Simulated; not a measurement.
**Rock-salt SrTe: elastic constant C11 by level of theory**

No measured value is used here.

```json
[
 {"level (code)": "LDA", "value (GPa)": "96.5", "cell (Å³/atom)": "34.74"},
 {"level (code)": "PBE", "value (GPa)": "(withheld)", "cell (Å³/atom)": "37.91"},
 {"level (code)": "PBEsol", "value (GPa)": "86.2", "cell (Å³/atom)": "36.05"},
 {"level (code)": "r²SCAN", "value (GPa)": "(withheld)", "cell (Å³/atom)": "37.70"},
 {"level (code)": "HSE06", "value (GPa)": "80.0", "cell (Å³/atom)": "37.51"},
 {"level (code)": "PBE0", "value (GPa)": "80.5", "cell (Å³/atom)": "37.50"}
]
```

Task: Fill in the missing entries.

Result: 
- PBE, value (GPa): 75.0
- r²SCAN, value (GPa): 82.3

Each level is taken at its own relaxed cell. Cutoffs and k meshes differ between the levels. The program's density-functional and Hartree–Fock values are scalar-relativistic unless marked +SOC, with PAW data made under PBE.
